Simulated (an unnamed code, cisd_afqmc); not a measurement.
System: CH4, charge 0, singlet. CH4 (methane, SMILES C).
wB97X-D3(BJ)/def2-SVP geometry:
```
C
H 1 1.0994
H 1 1.0994 2 109.47
H 1 1.0994 2 109.47 3 -120.00
H 1 1.0994 2 109.47 4 -120.00
```
Charge 0, spin multiplicity 1.

Total energies in cc-pVTZ, 8 correlated electrons, 1 frozen orbitals. Radicals and triplets start from unrestricted determinants; spin-orbit coupling is neglected. Correlated methods leave the cores frozen. No relativity. AFQMC/CISD: phaseless, guided by CISD from CCSD amplitudes; bars are statistical, one sigma. Outlying blocks are dropped, and bars are widened where a walk drifts. Over all cases where full CI ran beside it in this data, AFQMC minus full CI had a median of +0.1 mEh and passed +0.4 mEh in a tenth of the cases.

| method | program | energy (Eh) | minus AFQMC/CISD (mEh) |
|---|---|---|---|
| HF | unnamed code | -40.21268 | 225.6 ± 0.1 |
| MP2 | unnamed code | -40.41117 | 27.1 ± 0.1 |
| CCSD | unnamed code | -40.43148 | 6.8 ± 0.1 |
| CCSD(T) | unnamed code | -40.43783 | 0.4 ± 0.1 |
| AFQMC/CISD | cisd_afqmc | -40.4382 ± 0.0001 | 0.0 |

The unnamed code is a program for electronic structure.
